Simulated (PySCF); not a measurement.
**CCSD/6-311+G(d) (Cartesian functions, max memory mb 1860) run of H5Si− ([SiH5]-)**

What is the energy change on altering one bond length of H5Si− ([SiH5]-) at CCSD/6-311+G* (Cartesian functions, max memory mb 1860)? 

Program for the calculation: PySCF 2.14.0.

## 1. Starting point

H5Si− has 6 atoms, charge -1, and is taken as a singlet. SMILES: `[H][Si-]([H])([H])([H])[H]`. The shape comes from GFN2-xTB, which is rough for such elements, and wasn't checked as a minimum.

Bond lengths: Si1–H2 1.639 Å, Si1–H3 1.644 Å, Si1–H4 1.491 Å, Si1–H5 1.491 Å, Si1–H6 1.491 Å. Angles: H2–Si1–H3 179.9°, H2–Si1–H4 90.0°, H2–Si1–H5 90.0°, H2–Si1–H6 90.1°, H3–Si1–H4 89.9°, H3–Si1–H5 90.0°, H3–Si1–H6 90.0°, H4–Si1–H5 120.1°, H4–Si1–H6 120.0°, H5–Si1–H6 120.0°.

## 2. Energy and one-electron properties at CCSD/6-311+G(d) (Cartesian functions, max memory mb 1860)

Input file run.py:

```python
# [SiH5]-
import numpy
from pyscf import gto, scf, cc, lo

mol = gto.M(
    atom='''
Si  -0.000240   0.000230   0.001470
H   -0.019890  -0.007790   1.639910
H    0.021790   0.007860  -1.642440
H    1.490630   0.011850   0.019200
H   -0.757550   1.285100  -0.002620
H   -0.734730  -1.297250  -0.015520
''',
    basis='6-311+g*',
    charge=-1,
    cart=True,
    verbose=4,
    max_memory=1860,
)

calc0 = scf.RHF(mol)
calc0.kernel()

mycc = cc.CCSD(calc0, frozen=5)
mycc.kernel()
e_final = mycc.e_tot
print('E = %.10f Eh' % e_final)
dip = calc0.dip_moment()
pop, q = calc0.mulliken_pop()
quad = calc0.quad_moment()
occ = calc0.mo_coeff[:, calc0.mo_occ > 0]
iaos = lo.vec_lowdin(lo.iao.iao(mol, occ), calc0.get_ovlp())
c = iaos.T @ calc0.get_ovlp() @ occ
pop_iao, q_iao = scf.hf.mulliken_pop(lo.iao.reference_mol(mol), (c * calc0.mo_occ[calc0.mo_occ > 0]) @ c.T, numpy.eye(c.shape[0]), verbose=0)
print('IAO charges', numpy.round(q_iao, 4))
dm_corr = mycc.make_rdm1(ao_repr=True)
dip_corr = calc0.dip_moment(mol, dm_corr)
```

On the command line:

```bash
$ OMP_NUM_THREADS=1 python run.py
```

Log:

```text
PySCF version 2.14.0

[INPUT] num. atoms = 6
[INPUT] num. electrons = 20
[INPUT] charge = -1
[INPUT] spin (= nelec alpha-beta = 2S) = 0
[INPUT] symmetry False subgroup None
[INPUT] Mole.unit = angstrom
[INPUT] Cartesian GTO integrals (6d 10f)
[INPUT] Symbol           X                Y                Z      unit          X                Y                Z       unit  Magmom
[INPUT]  1 Si    -0.000240000000   0.000230000000   0.001470000000 AA   -0.000453534270   0.000434637009   0.002777897403 Bohr   0.0
[INPUT]  2 H     -0.019890000000  -0.007790000000   1.639910000000 AA   -0.037586652618  -0.014720966510   3.098980768935 Bohr   0.0
[INPUT]  3 H      0.021790000000   0.007860000000  -1.642440000000 AA    0.041177132254   0.014853247339  -3.103761776031 Bohr   0.0
[INPUT]  4 H      1.490630000000   0.011850000000   0.019200000000 AA    2.816882453060   0.022393254576   0.036282741592 Bohr   0.0
[INPUT]  5 H     -0.757550000000   1.285100000000  -0.002620000000 AA   -1.431562025664   2.428487042679  -0.004951082446 Bohr   0.0
[INPUT]  6 H     -0.734730000000  -1.297250000000  -0.015520000000 AA   -1.388438475502  -2.451447215092  -0.029328549453 Bohr   0.0

nuclear repulsion = 26.1397814709677
number of shells = 29
number of NR pGTOs = 75
number of NR cGTOs = 46
basis = 6-311+g*
ecp = {}

******** <class 'pyscf.scf.hf.RHF'> ********
method = RHF
initial guess = minao
damping factor = 0
level_shift factor = 0
DIIS = <class 'pyscf.scf.diis.CDIIS'>
diis_start_cycle = 1
diis_space = 8
diis_damp = 0
SCF conv_tol = 1e-09
SCF conv_tol_grad = None
SCF max_cycles = 50
direct_scf = True
direct_scf_tol = 1e-13
Set gradient conv threshold to 3.16228e-05
Initial guess from minao.
init E= -291.283158886488
  HOMO = -0.177776824956055  LUMO = 0.050874702455174  gap/eV = 6.22192
cycle= 1 E= -291.734618186814  delta_E= -0.451  |g|= 0.186  |ddm|= 1.68
  HOMO = -0.0706798657091952  LUMO = 0.215342701493574  gap/eV = 7.78307
cycle= 2 E= -291.750405535199  delta_E= -0.0158  |g|= 0.043  |ddm|= 0.416
  HOMO = -0.0914213946302027  LUMO = 0.214502240027205  gap/eV = 8.32461
cycle= 3 E= -291.751366768883  delta_E= -0.000961  |g|= 0.00822  |ddm|= 0.118
  HOMO = -0.0896808210254676  LUMO = 0.214533901811117  gap/eV = 8.27810
cycle= 4 E= -291.751417255328  delta_E= -5.05e-05  |g|= 0.00184  |ddm|= 0.0312
  HOMO = -0.0899393131321631  LUMO = 0.214491919013793  gap/eV = 8.28400
cycle= 5 E= -291.751419280869  delta_E= -2.03e-06  |g|= 0.000479  |ddm|= 0.00627
  HOMO = -0.0898137249558886  LUMO = 0.214494158595569  gap/eV = 8.28064
cycle= 6 E= -291.751419417089  delta_E= -1.36e-07  |g|= 0.000107  |ddm|= 0.00152
  HOMO = -0.0898160629252516  LUMO = 0.214493291515279  gap/eV = 8.28068
cycle= 7 E= -291.751419435808  delta_E= -1.87e-08  |g|= 2.87e-05  |ddm|= 0.000742
  HOMO = -0.0898175446377252  LUMO = 0.214492062484559  gap/eV = 8.28069
cycle= 8 E= -291.751419437923  delta_E= -2.12e-09  |g|= 7.82e-06  |ddm|= 0.000304
  HOMO = -0.0898175549428402  LUMO = 0.214491621131587  gap/eV = 8.28067
cycle= 9 E= -291.751419438075  delta_E= -1.52e-10  |g|= 8.19e-07  |ddm|= 0.000101
  HOMO = -0.0898174488569623  LUMO = 0.214491610806907  gap/eV = 8.28067
Extra cycle  E= -291.751419438076  delta_E= -7.96e-13  |g|= 3.13e-07  |ddm|= 3.38e-06
converged SCF energy = -291.751419438076

******** <class 'pyscf.cc.ccsd.CCSD'> ********
CC2 = 0
CCSD nocc = 5, nmo = 41
frozen orbitals 5
max_cycle = 50
direct = 0
conv_tol = 1e-07
conv_tol_normt = 1e-05
diis_space = 6
diis_start_cycle = 0
diis_start_energy_diff = 1e+09
Init t2, MP2 energy = -291.85432058902  E_corr(MP2) -0.102901150943706
Init E_corr(CCSD) = -0.102901150943784
cycle = 1  E_corr(CCSD) = -0.1224153829751  dE = -0.019514232  norm(t1,t2) = 0.0443126
cycle = 2  E_corr(CCSD) = -0.128424797716566  dE = -0.00600941474  norm(t1,t2) = 0.0170782
cycle = 3  E_corr(CCSD) = -0.131808145632836  dE = -0.00338334792  norm(t1,t2) = 0.00739177
cycle = 4  E_corr(CCSD) = -0.131767209757824  dE = 4.0935875e-05  norm(t1,t2) = 0.00126506
cycle = 5  E_corr(CCSD) = -0.13172935504086  dE = 3.7854717e-05  norm(t1,t2) = 0.000377119
cycle = 6  E_corr(CCSD) = -0.131736158998738  dE = -6.80395788e-06  norm(t1,t2) = 0.000101244
cycle = 7  E_corr(CCSD) = -0.131737499129856  dE = -1.34013112e-06  norm(t1,t2) = 3.55742e-05
cycle = 8  E_corr(CCSD) = -0.131737191239434  dE = 3.07890423e-07  norm(t1,t2) = 1.86127e-05
cycle = 9  E_corr(CCSD) = -0.131737228420412  dE = -3.71809779e-08  norm(t1,t2) = 9.49755e-06
CCSD converged
E(CCSD) = -291.8831566664964  E_corr = -0.1317372284204116
E = -291.8831566665 Eh

WARN: System has nonzero charge -1; the dipole moment is origin-dependent.
Location of origin: [0. 0. 0.]

Dipole moment(X, Y, Z, Debye): -0.00290,  0.00063,  0.03210
 ** Mulliken pop  **
pop of  0 Si 1s           0.78763
pop of  0 Si 2s           1.18272
pop of  0 Si 3s           0.96541
pop of  0 Si 4s           1.01681
pop of  0 Si 5s           0.63758
pop of  0 Si 6s           0.47131
pop of  0 Si 7s           0.03337
pop of  0 Si 2px          0.65196
pop of  0 Si 2py          0.65195
pop of  0 Si 2pz          0.65097
pop of  0 Si 3px          1.31495
pop of  0 Si 3py          1.31495
pop of  0 Si 3pz          1.31597
pop of  0 Si 4px          0.18839
pop of  0 Si 4py          0.18830
pop of  0 Si 4pz          0.16586
pop of  0 Si 5px          0.47185
pop of  0 Si 5py          0.47165
pop of  0 Si 5pz          0.52939
pop of  0 Si 6px         -0.04506
pop of  0 Si 6py         -0.04509
pop of  0 Si 6pz          0.01495
pop of  0 Si 7px          0.04543
pop of  0 Si 7py          0.04543
pop of  0 Si 7pz          0.07168
pop of  0 Si 3dxx         0.08170
pop of  0 Si 3dxy         0.04284
pop of  0 Si 3dxz         0.00009
pop of  0 Si 3dyy         0.08158
pop of  0 Si 3dyz         0.00002
pop of  0 Si 3dzz         0.13167
pop of  1  H 1s           0.23950
pop of  1  H 2s           0.61452
pop of  1  H 3s           0.56013
pop of  2  H 1s           0.23879
pop of  2  H 2s           0.61405
pop of  2  H 3s           0.56342
pop of  3  H 1s           0.25032
pop of  3  H 2s           0.60907
pop of  3  H 3s           0.38507
pop of  4  H 1s           0.25021
pop of  4  H 2s           0.60913
pop of  4  H 3s           0.38518
pop of  5  H 1s           0.25029
pop of  5  H 2s           0.60911
pop of  5  H 3s           0.38495
 ** Mulliken atomic charges  **
charge of    0Si =      0.56372
charge of    1H =     -0.41415
charge of    2H =     -0.41626
charge of    3H =     -0.24446
charge of    4H =     -0.24451
charge of    5H =     -0.24435
Traceless quadrupole moment (Debye*A):

IAO charges [ 0.5623 -0.4068 -0.4088 -0.249  -0.2489 -0.2488]
cycle = 1  norm(lambda1,lambda2) = 0.008032
cycle = 2  norm(lambda1,lambda2) = 0.00185554
cycle = 3  norm(lambda1,lambda2) = 0.000702338
cycle = 4  norm(lambda1,lambda2) = 0.000132356
cycle = 5  norm(lambda1,lambda2) = 3.90637e-05
cycle = 6  norm(lambda1,lambda2) = 1.12071e-05
cycle = 7  norm(lambda1,lambda2) = 3.16157e-06

WARN: System has nonzero charge -1; the dipole moment is origin-dependent.
Location of origin: [0. 0. 0.]

Dipole moment(X, Y, Z, Debye): -0.00266,  0.00021,  0.02991
```

Run time: 1.3 s. Hardware: 1 thread of Intel Xeon Platinum 8488C (Sapphire Rapids), shared host; peak memory 0.14 GiB.

Atomic charges (e):

```tsv
atom	Mulliken	IAO
Si1	+0.564	+0.562
H2	-0.414	-0.407
H3	-0.416	-0.409
H4	-0.244	-0.249
H5	-0.244	-0.249
H6	-0.244	-0.249
```

## 3. The distorted shape at the same level

Input file calc.py:

```python
import numpy
from pyscf import gto, scf, cc, lo

molecule = gto.M(
    atom='''
Si     0.004672     0.002235    -0.408140
H     -0.019890    -0.007790     1.639910
H      0.026702     0.009865    -2.052050
H      1.495542     0.013855    -0.390410
H     -0.752638     1.287105    -0.412230
H     -0.729818    -1.295245    -0.425130
''',
    cart=True,
    charge=-1,
    basis='6-311+g*',
    verbose=4,
    max_memory=1860,
)

myscf = scf.RHF(molecule)
myscf.kernel()

mycc = cc.CCSD(myscf, frozen=5)
mycc.kernel()
energy = mycc.e_tot
print('E(%s) = %.9f' % ('CCSD', energy))
dip = myscf.dip_moment()
pop, q = myscf.mulliken_pop()
quad = myscf.quad_moment()
occ = myscf.mo_coeff[:, myscf.mo_occ > 0]
iaos = lo.vec_lowdin(lo.iao.iao(molecule, occ), myscf.get_ovlp())
c = iaos.T @ myscf.get_ovlp() @ occ
pop_iao, q_iao = scf.hf.mulliken_pop(lo.iao.reference_mol(molecule), (c * myscf.mo_occ[myscf.mo_occ > 0]) @ c.T, numpy.eye(c.shape[0]), verbose=0)
print('IAO charges', numpy.round(q_iao, 4))
dm_corr = mycc.make_rdm1(ao_repr=True)
dip_corr = myscf.dip_moment(molecule, dm_corr)
```

On the command line:

```bash
$ OMP_NUM_THREADS=1 python calc.py
```

Log:

```text
PySCF version 2.14.0

[INPUT] num. atoms = 6
[INPUT] num. electrons = 20
[INPUT] charge = -1
[INPUT] spin (= nelec alpha-beta = 2S) = 0
[INPUT] symmetry False subgroup None
[INPUT] Mole.unit = angstrom
[INPUT] Cartesian GTO integrals (6d 10f)
[INPUT] Symbol           X                Y                Z      unit          X                Y                Z       unit  Magmom
[INPUT]  1 Si     0.004672000000   0.002235000000  -0.408140000000 AA    0.008828800454   0.004223537888  -0.771272820480 Bohr   0.0
[INPUT]  2 H     -0.019890000000  -0.007790000000   1.639910000000 AA   -0.037586652618  -0.014720966510   3.098980768935 Bohr   0.0
[INPUT]  3 H      0.026702000000   0.009865000000  -2.052050000000 AA    0.050459466978   0.018642148219  -3.877812493914 Bohr   0.0
[INPUT]  4 H      1.495542000000   0.013855000000  -0.390410000000 AA    2.826164787784   0.026182155456  -0.737767976291 Bohr   0.0
[INPUT]  5 H     -0.752638000000   1.287105000000  -0.412230000000 AA   -1.422279690940   2.432275943558  -0.779001800329 Bohr   0.0
[INPUT]  6 H     -0.729818000000  -1.295245000000  -0.425130000000 AA   -1.379156140778  -2.447658314212  -0.803379267336 Bohr   0.0

nuclear repulsion = 25.1277392862689
number of shells = 29
number of NR pGTOs = 75
number of NR cGTOs = 46
basis = 6-311+g*
ecp = {}

******** <class 'pyscf.scf.hf.RHF'> ********
method = RHF
initial guess = minao
damping factor = 0
level_shift factor = 0
DIIS = <class 'pyscf.scf.diis.CDIIS'>
diis_start_cycle = 1
diis_space = 8
diis_damp = 0
SCF conv_tol = 1e-09
SCF conv_tol_grad = None
SCF max_cycles = 50
direct_scf = True
direct_scf_tol = 1e-13
Set gradient conv threshold to 3.16228e-05
[... 1 set-up line as earlier in the session ...]
init E= -291.173140851472
  HOMO = -0.182090971701996  LUMO = 0.0489147032900971  gap/eV = 6.28598
cycle= 1 E= -291.718521234861  delta_E= -0.545  |g|= 0.201  |ddm|= 1.59
  HOMO = -0.0664371735157921  LUMO = 0.211620555690067  gap/eV = 7.56634
cycle= 2 E= -291.738271890801  delta_E= -0.0198  |g|= 0.0446  |ddm|= 0.439
  HOMO = -0.0906074716531396  LUMO = 0.211086629588888  gap/eV = 8.20951
cycle= 3 E= -291.739372882615  delta_E= -0.0011  |g|= 0.00962  |ddm|= 0.122
  HOMO = -0.0906116115241622  LUMO = 0.210907060567779  gap/eV = 8.20474
cycle= 4 E= -291.739434471978  delta_E= -6.16e-05  |g|= 0.00189  |ddm|= 0.0322
  HOMO = -0.0901989578880673  LUMO = 0.210831681152782  gap/eV = 8.19146
cycle= 5 E= -291.739438927556  delta_E= -4.46e-06  |g|= 0.000545  |ddm|= 0.00986
  HOMO = -0.0902484417424634  LUMO = 0.210805408871693  gap/eV = 8.19209
cycle= 6 E= -291.739439549234  delta_E= -6.22e-07  |g|= 0.000158  |ddm|= 0.00459
  HOMO = -0.09023408602706  LUMO = 0.21079771080547  gap/eV = 8.19149
cycle= 7 E= -291.739439605641  delta_E= -5.64e-08  |g|= 4.12e-05  |ddm|= 0.00154
  HOMO = -0.0902424914536595  LUMO = 0.210794440349992  gap/eV = 8.19163
cycle= 8 E= -291.739439609026  delta_E= -3.38e-09  |g|= 7.74e-06  |ddm|= 0.000418
  HOMO = -0.0902414712515116  LUMO = 0.210794214384462  gap/eV = 8.19160
cycle= 9 E= -291.739439609101  delta_E= -7.5e-11  |g|= 1.32e-06  |ddm|= 5.91e-05
  HOMO = -0.0902413201501127  LUMO = 0.210794205703035  gap/eV = 8.19159
Extra cycle  E= -291.739439609103  delta_E= -2.05e-12  |g|= 5.5e-07  |ddm|= 4.76e-06
converged SCF energy = -291.739439609103

******** <class 'pyscf.cc.ccsd.CCSD'> ********
CC2 = 0
CCSD nocc = 5, nmo = 41
frozen orbitals 5
max_cycle = 50
direct = 0
conv_tol = 1e-07
conv_tol_normt = 1e-05
diis_space = 6
diis_start_cycle = 0
diis_start_energy_diff = 1e+09
Init t2, MP2 energy = -291.842036413985  E_corr(MP2) -0.102596804882455
Init E_corr(CCSD) = -0.102596804882718
cycle = 1  E_corr(CCSD) = -0.122715806187646  dE = -0.0201190013  norm(t1,t2) = 0.0480936
cycle = 2  E_corr(CCSD) = -0.129224398089022  dE = -0.0065085919  norm(t1,t2) = 0.0190986
cycle = 3  E_corr(CCSD) = -0.133075817146892  dE = -0.00385141906  norm(t1,t2) = 0.00853654
cycle = 4  E_corr(CCSD) = -0.133038605659035  dE = 3.72114879e-05  norm(t1,t2) = 0.00147247
cycle = 5  E_corr(CCSD) = -0.132985235571816  dE = 5.33700872e-05  norm(t1,t2) = 0.000469203
cycle = 6  E_corr(CCSD) = -0.132991665897481  dE = -6.43032566e-06  norm(t1,t2) = 0.000124298
cycle = 7  E_corr(CCSD) = -0.13299194643928  dE = -2.80541799e-07  norm(t1,t2) = 4.30636e-05
cycle = 8  E_corr(CCSD) = -0.132991495492149  dE = 4.50947131e-07  norm(t1,t2) = 2.25859e-05
cycle = 9  E_corr(CCSD) = -0.132991389272332  dE = 1.06219816e-07  norm(t1,t2) = 1.22855e-05
cycle = 10  E_corr(CCSD) = -0.132991460801968  dE = -7.15296351e-08  norm(t1,t2) = 4.81506e-06
CCSD converged
E(CCSD) = -291.8724310699048  E_corr = -0.1329914608019676
E(CCSD) = -291.872431070

WARN: System has nonzero charge -1; the dipole moment is origin-dependent.
Location of origin: [0. 0. 0.]

Dipole moment(X, Y, Z, Debye):  0.00601,  0.00408, -0.63891
 ** Mulliken pop  **
pop of  0 Si 1s           0.78767
pop of  0 Si 2s           1.18265
pop of  0 Si 3s           0.96621
pop of  0 Si 4s           1.01539
pop of  0 Si 5s           0.66299
pop of  0 Si 6s           0.50844
pop of  0 Si 7s           0.07050
pop of  0 Si 2px          0.65268
pop of  0 Si 2py          0.65267
pop of  0 Si 2pz          0.64871
pop of  0 Si 3px          1.31459
pop of  0 Si 3py          1.31460
pop of  0 Si 3pz          1.31720
pop of  0 Si 4px          0.19490
pop of  0 Si 4py          0.19481
pop of  0 Si 4pz          0.14133
pop of  0 Si 5px          0.48572
pop of  0 Si 5py          0.48552
pop of  0 Si 5pz          0.48885
pop of  0 Si 6px         -0.04226
pop of  0 Si 6py         -0.04231
pop of  0 Si 6pz          0.05242
pop of  0 Si 7px          0.03914
pop of  0 Si 7py          0.03915
pop of  0 Si 7pz          0.10349
pop of  0 Si 3dxx         0.08316
pop of  0 Si 3dxy         0.04420
pop of  0 Si 3dxz         0.00008
pop of  0 Si 3dyy         0.08304
pop of  0 Si 3dyz         0.00001
pop of  0 Si 3dzz         0.07557
pop of  1  H 1s           0.20149
pop of  1  H 2s           0.55956
pop of  1  H 3s           0.75530
pop of  2  H 1s           0.23685
pop of  2  H 2s           0.61269
pop of  2  H 3s           0.54209
pop of  3  H 1s           0.24642
pop of  3  H 2s           0.60326
pop of  3  H 3s           0.34057
pop of  4  H 1s           0.24632
pop of  4  H 2s           0.60332
pop of  4  H 3s           0.34072
pop of  5  H 1s           0.24640
pop of  5  H 2s           0.60331
pop of  5  H 3s           0.34056
 ** Mulliken atomic charges  **
charge of    0Si =      0.47886
charge of    1H =     -0.51635
charge of    2H =     -0.39164
charge of    3H =     -0.19025
charge of    4H =     -0.19036
charge of    5H =     -0.19026
Traceless quadrupole moment (Debye*A):

IAO charges [ 0.558  -0.5414 -0.3894 -0.2091 -0.209  -0.209 ]
cycle = 1  norm(lambda1,lambda2) = 0.0101571
cycle = 2  norm(lambda1,lambda2) = 0.0024482
cycle = 3  norm(lambda1,lambda2) = 0.00102301
cycle = 4  norm(lambda1,lambda2) = 0.000228974
cycle = 5  norm(lambda1,lambda2) = 9.24604e-05
cycle = 6  norm(lambda1,lambda2) = 3.84966e-05
cycle = 7  norm(lambda1,lambda2) = 1.69328e-05
cycle = 8  norm(lambda1,lambda2) = 7.73725e-06

WARN: System has nonzero charge -1; the dipole moment is origin-dependent.
Location of origin: [0. 0. 0.]

Dipole moment(X, Y, Z, Debye):  0.00465,  0.00295, -0.49907
```

It took 1.2 s on 1 thread of Intel Xeon Platinum 8488C (Sapphire Rapids), shared host; peak memory 0.14 GiB.

Atomic charges (e):

```tsv
atom	Mulliken	IAO
Si1	+0.479	+0.558
H2	-0.516	-0.541
H3	-0.392	-0.389
H4	-0.190	-0.209
H5	-0.190	-0.209
H6	-0.190	-0.209
```

## 4. What came out

At CCSD/6-311+G* (Cartesian functions, max memory mb 1860), 5 core orbitals frozen:

| quantity | value |
| --- | --- |
| first shape: total energy | -291.88316 Eh |
| first shape: HOMO energy (Hartree–Fock orbitals) | -2.44 eV |
| first shape: LUMO energy (Hartree–Fock orbitals) | 5.84 eV |
| first shape: HOMO–LUMO gap (Hartree–Fock orbitals) | 8.28 eV |
| first shape: correlation energy (5 core orbitals frozen) | -131.7 mEh |
| first shape: T1 diagnostic | 0.013 |
| distorted shape: total energy | -291.87243 Eh |
| distorted shape: HOMO energy (Hartree–Fock orbitals) | -2.46 eV |
| distorted shape: LUMO energy (Hartree–Fock orbitals) | 5.74 eV |
| distorted shape: HOMO–LUMO gap (Hartree–Fock orbitals) | 8.19 eV |
| distorted shape: correlation energy (5 core orbitals frozen) | -133.0 mEh |
| distorted shape: T1 diagnostic | 0.014 |
| energy change with the Si1–H2 bond stretched from 1.639 to 2.048 Å | 0.292 eV |

**Reading.** With the Si1–H2 bond stretched from 1.639 to 2.048 Å the energy rises by 0.29 eV (6.7 kcal/mol). The first shape isn't relaxed at this level, so the change isn't measured from a minimum. Mulliken charges (first shape) of the mean-field density run from -0.42 on H3 to +0.56 on Si1; in a basis this large or diffuse they mean little.
